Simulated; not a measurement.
Input file:

```yaml
crystal:
  periodic: [false, false, false]
  atoms:
    - {symbol: O, position_ang: [-1.072820, -0.027457, 0.000000]}
    - {symbol: H, position_ang: [-1.322130, 0.899119, 0.000000]}
    - {symbol: H, position_ang: [-0.032820, -0.027457, 0.000000]}
    - {symbol: O, position_ang: [1.158180, -0.027457, 0.000000]}
basis:
  gaussian: {orbitals: cc-pVDZ}
correlation: {active_space: {window: {electrons: 4, orbitals: 4}}}
magnetization: {spin_polarized: true, initial_magnetization: 2}
```

```sh
$ dft run in.yaml --threads 1 --pin off --events-out ev --progress --plain --max-ram 2393MiB
```

(1) How does this run end?

## Answers

(1) Refused. The input was made wrong on purpose (active space on unrestricted orbitals), so the run isn't a sound calculation of what was asked.
```
Error: invalid value for `correlation.active_space`: it starts from restricted Hartree–Fock orbitals; set hamiltonian.xc: hf without magnetization.spin_polarized
```

Cost: the calculation behind this (4 atoms in its input) lasted 0.03 s of wall time on one thread of Arm Neoverse V1. The host was shared, and the program was a development build.
